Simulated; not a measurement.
`NC[SiH3]` + `NCN` → `NCNCN` + SiH₄  (substitution at a C–Si bond)

Gas-phase electronic energies from the program, PBE0-D4/def2-TZVP geometries. CCSD(T)/CBS is the MP2 limit (def2-TZVPP, def2-QZVPP) plus CCSD(T) − MP2 in def2-TZVPP, frozen cores. This one scheme is used for every species. Functionals use def2-TZVPP. One conformer a species, not always the lowest.

`NC[SiH3]`:

Z-matrix (Å, degrees):
```
C
Si 1 1.883
N 1 1.458 2 110.1
H 1 1.102 2 109.4 3 -127.3
H 1 1.095 2 107.0 3 118.1
H 2 1.489 1 110.0 3 174.3
H 2 1.490 1 109.4 3 55.2
H 2 1.485 1 111.0 3 -64.6
H 3 1.012 1 111.3 2 178.1
H 3 1.012 1 110.9 2 -62.8
```

`NCN`:

```xyz
9

N     0.817   -1.028    0.271
C     0.390    0.331    0.066
N    -1.058    0.482   -0.027
H     0.271   -1.444    1.017
H     0.659   -1.585   -0.560
H     0.930    0.711   -0.813
H     0.717    0.930    0.921
H    -1.326    1.457    0.046
H    -1.399    0.146   -0.921
```

`NCNCN`:

Cartesian coordinates in Å:
```
N 0.136 -0.661 -2.354
C -0.505 -0.552 -1.070
N 0.304 0.104 -0.054
C -0.401 0.329 1.198
N 0.343 1.093 2.164
H 0.898 -1.327 -2.327
H 0.524 0.236 -2.620
H -1.417 0.044 -1.182
H -0.828 -1.563 -0.774
H 1.137 -0.451 0.123
H -0.716 -0.607 1.687
H -1.319 0.873 0.951
H 1.120 0.560 2.532
H 0.724 1.923 1.725
```

SiH₄:

```xyz
5

Si    0.000    0.000    0.000
H    -1.383   -0.444    0.308
H     0.473    0.919    1.066
H     0.014    0.707   -1.305
H     0.896   -1.182   -0.068
```

```
             level  ΔE (kJ/mol)
       LDA (SPW92)         21.8
           BLYP-D4         28.2
           PBE0-D4         29.1
             BHLYP         26.9
    MP2/def2-TZVPP         27.8
SCS-MP2/def2-TZVPP         25.7
      HF/CBS(def2)         23.7
    CCSD/CBS(def2)         30.6
```

Problem. What does CCSD(T)/CBS give? (Best estimate.)

Solution. The program gave: +29.9 kJ/mol. The listed levels differ from it by -8.1, -1.7, -0.8, -3.0, -2.1, -4.2, -6.2, 0.7 kJ/mol.

Largest T1 diagnostic among the species: 0.011.

At CCSD(T), def2-SVP lies −20.8 kJ/mol from the extrapolated value and def2-TZVPP −4.8 kJ/mol. Leaving LDA and LC-ωPBE aside and taking each functional with its dispersion term where it has one, the values, not all of them listed here, spread over 3.8 kJ/mol, from CAM-B3LYP-D4 to ωB97M-V. LDA lies −8.2 kJ/mol from PBE without D4.

CCSD(T)/CBS has its own doubt, a few kJ/mol and more with outer-core shells, so smaller differences from it don't rank the levels.

Wall-clock times of runs on species here (5 to 14 atoms): CCSD(T)/def2-SVP single point (4 runs), 0.15 to 9.5 s each; PBE0-D4/def2-TZVPP single point (4 runs), 0.45 to 2.9 s each; B3LYP-D4/def2-TZVPP single point (4 runs), 0.65 to 4.7 s each; wB97M-V/def2-TZVPP single point (4 runs), 2.2 to 12 s each; PBE0-D4/def2-TZVP relaxation (4 runs), 2 to 28 s each; PBE0-D4/def2-TZVP vibrational analysis (4 runs), 9 s to 3.4 min each. They ran on 2 to 4 threads of Arm Neoverse V1 or Arm Neoverse V2 (where recorded). Some hosts were shared, and the program was a development build.
